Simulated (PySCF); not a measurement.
2-chlorothiazole, C3H2ClNS.
Atom-mapped SMILES: `[Cl:1][c:2]1[n:3][cH:4][cH:5][s:6]1` (hydrogens: H7 on C4; H8 on C5)

Computed with PySCF at B3LYP/def2-SVPD, non-relativistic, on one gas-phase PBE0-D3(BJ)/def2-SVP geometry that isn't relaxed in the solvent. The solvent is an IEF-PCM continuum (van der Waals radii × 1.2), and excitations are vertical TDDFT with non-equilibrium linear response and a frozen core. The model holds no explicit solvent molecules, cavitation or dispersion.

```csv
run,E − E(gas) (kcal/mol),HOMO (eV),HOMO–LUMO gap (eV),dipole (D),lowest singlet (eV),static polarisability (au)
gas,0.00,-7.12,5.68,2.42,5.26,72.5
P,-3.26,-7.03,5.66,3.28,5.18,96.6
Q,-3.93,-7.03,5.66,3.48,5.18,102.1
```

Problem. The runs were made in dichloromethane and water. Which run belongs to which solvent?

Solution. P = dichloromethane, Q = water. The dielectric constants are 8.93 (dichloromethane), 78.36 (water), and the energy falls further as ε rises. The optical constants n² used for the excitations are 2.03, 1.78 in the same order. In this model the ground state sees the solvent through ε alone.

Problem. How constant is the ratio of the lowering to (ε − 1)/(2ε + 1)?

Solution. 
```json
{"solvent": "dichloromethane", "(ε − 1)/(2ε + 1)": "0.420", "E − E(gas) (kcal/mol)": "-3.26", "ratio (kcal/mol)": "-7.7", "polarisation term (kcal/mol)": "-3.91"}
{"solvent": "water", "(ε − 1)/(2ε + 1)": "0.490", "E − E(gas) (kcal/mol)": "-3.93", "ratio (kcal/mol)": "-8.0", "polarisation term (kcal/mol)": "-4.90"}
```

The ratio changes by +3.4 % in size from dichloromethane to water. The polarisation term is half the interaction of the solute with the induced surface charges.

Cost: 3 timed runs behind this (TDDFT B3LYP/def2-SVPD; inputs of 8 atoms) took 14 to 17 s of wall time each, on one thread (processor not recorded).
